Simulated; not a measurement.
System: HO2, charge -1, singlet. HO2- (SMILES [O-]O).
B3LYP-D3(BJ)/def2-TZVP minimum from the program:
```
O
H 1 0.9626
O 1 1.5224 2 98.36
```
Charge -1, spin multiplicity 1.

Total energies in aug-cc-pVTZ, 14 correlated electrons, 2 frozen orbitals. Radicals and triplets start from unrestricted determinants; spin-orbit coupling is neglected. Correlated methods leave the cores frozen. No relativity. The T1 diagnostic of HO2- ([O-]O, singlet) is 0.023 in this basis.

| method | program | energy (Eh) | minus CCSDT(Q) (mEh) |
|---|---|---|---|
| HF | unnamed code | -150.21773 | 547.55 |
| MP2 | unnamed code | -150.73871 | 26.57 |
| CCSD | unnamed code | -150.73960 | 25.68 |
| CCSD(T) | unnamed code | -150.76346 | 1.82 |
| CCSDT(Q) | unnamed code | -150.76528 | 0.00 |

Rough core times of the program's runs on a shared machine: CCSD(T) under 20 s, CCSDT(Q) 9 min.
